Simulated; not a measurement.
bcc Mo, treated with PBE (plane waves, PAW).

Settings: plane-wave cutoff 500 eV, 18×18×1 k mesh (along the axes of the cell as run), Fermi–Dirac smearing 0.1 eV, scalar-relativistic PAW data made under PBE.

Problem. Give the computed surface energy of the (100) face and work function of the (100) face.

Solution. 
- surface energy of the (100) face = 3.21 J/m²
- work function of the (100) face = 3.85 eV

The slab of 8 atoms is relaxed and unreconstructed.

Computed values are for the static lattice.

The result took very roughly 9 core-minutes.

The program is a quantum-chemistry and plane-wave code.
